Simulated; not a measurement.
System: chalcopyrite CdSnP2. Method: PBE-D3(BJ) (plane waves, PAW).

Input:

Input:
```yaml
crystal:
  lattice:
    - [-2.9724896345, 2.9724896345, 5.8236290764]
    - [2.9724896345, -2.9724896345, 5.8236290764]
    - [2.9724896345, 2.9724896345, -5.8236290764]
  atoms:
    - { symbol: Cd, position: [0.0, 0.0, 0.0] }
    - { symbol: Cd, position: [0.75, 0.25, 0.5] }
    - { symbol: Sn, position: [0.5, 0.5, 0.0] }
    - { symbol: Sn, position: [0.25, 0.75, 0.5] }
    - { symbol: P, position: [0.875, 0.8699184172, 0.4949184172] }
    - { symbol: P, position: [0.1300815828, 0.625, 0.0050815828] }
    - { symbol: P, position: [0.375, 0.3800815828, 0.5050815828] }
    - { symbol: P, position: [0.6199184172, 0.125, 0.9949184172] }
basis:
  ecutwfc: 520
  ecutrho_ratio: 4
  xc_grid: 2
kpoints:
  mp_grid: { grid: [8, 8, 8] }
hamiltonian:
  xc: pbe
  dispersion: d3bj
  pseudopotentials: { kind: paw }
scf:
  occupations: { method: fermi_dirac, width: 0.01 }
output:
  forces: true
  stress: true
  eigenvalues: true
relax:
  f_tol: 0.004
  escape_saddle: false
  max_steps: 80
  cell: { stress_tol: 0.02, fix: [volume] }
```

The run printed, among other lines:

```
Relaxation: its limit of steps is 80 (relax.max_steps)
Crystal: 8 atoms, lattice volume = 205.823 Å³
Basis set: ecut = 520 eV, 5541 PW (Γ), exchange–correlation on 108×108×108 points (8 copies of the dense FFT grid, shifted against one another)
Bands: 53, of which v1, the nominal top of the filled ones, is band 44 counted from 1 (43 counted from 0)
Symmetry: 8 space group operations
Space group: I-42d (ITA 122), of the structure as read, at distance tolerance 5.9e-5 Å
k-points: 59 of 512 (time reversal used)
Functional: x = pbe(κ = 0.804, μ = 0.2195149727645171), c = pbe(β = 0.06672455060314922)
SCF iter   1: F=—  HF=-31583.623168 eV  |F-HF|=—  |Δ(HF+E_count)|=         —  Δρ=9.20e-4  dr2=3.74e-3
SCF iter   2: F=—  HF=-31583.625120 eV  |F-HF|=—  |Δ(HF+E_count)|=   1.95e-3  Δρ=4.68e-4  dr2=3.04e-4
  ...
SCF 1 converged in 7 iterations: F = -31583.625331 eV  dr2 = 5.09e-9
Crystal: 8 atoms, lattice volume = 205.823 Å³
Basis set: ecut = 520 eV, 5549 PW (Γ), exchange–correlation on 108×108×108 points (8 copies of the dense FFT grid, shifted against one another)
Initial density: handed on by an earlier stage of this run
SCF 2 converged in 5 iterations: F = -31583.625517 eV  dr2 = 5.71e-9
Crystal: 8 atoms, lattice volume = 205.823 Å³
SCF 3 converged in 4 iterations: F = -31583.625539 eV  dr2 = 4.55e-9
Crystal: 8 atoms, lattice volume = 205.823 Å³
SCF iter   4: F=—  HF=-31583.625540 eV  |F-HF|=—  |Δ(HF+E_count)|=  4.00e-10  Δρ=1.38e-7  dr2=4.08e-11
SCF iter   5: F=-31583.625540 eV  HF=-31583.625540 eV  |F-HF|=0.00e0  |Δ(HF+E_count)|=  7.28e-12  Δρ=4.45e-8  dr2=3.78e-12
SCF 4 converged in 5 iterations: F = -31583.625540 eV  dr2 = 3.78e-12
SCF converged after 5 iterations
Free energy (F): -31583.625540 eV
Internal energy: -31583.625540 eV  (E = F + TS)
E sigma→0 (E₀):  -31583.625540 eV
Fermi energy:    7.618475 eV
--- Forces (eV/Å), atoms counted from 1 ---
  atom   1  Cd     0.00000000     0.00000000    -0.00000000
  atom   2  Cd     0.00000000    -0.00000000     0.00000000
  atom   3  Sn     0.00000000     0.00000000     0.00000000
  atom   4  Sn     0.00000000     0.00000000     0.00000000
  atom   5  P     -0.00008711     0.00000000    -0.00000000
  atom   6  P      0.00000000     0.00008711     0.00000000
  atom   7  P      0.00008711    -0.00000000    -0.00000000
  atom   8  P      0.00000000    -0.00008711     0.00000000
--- Stress (GPa, compression-positive) ---
       -1.213748       0.000000       0.000000
        0.000000      -1.213748       0.000000
        0.000000      -0.000000      -1.215888
  P = ⅓ Tr σ = -1.2145 GPa (-12.145 kbar)
```

The cell is one volume of an energy–volume scan, off the minimum.

Note: the relaxation could not lower the start's symmetry, so the cell can be a saddle point above a distorted one.

Computing time: roughly 6 core-minutes.

The program is a first-principles code.
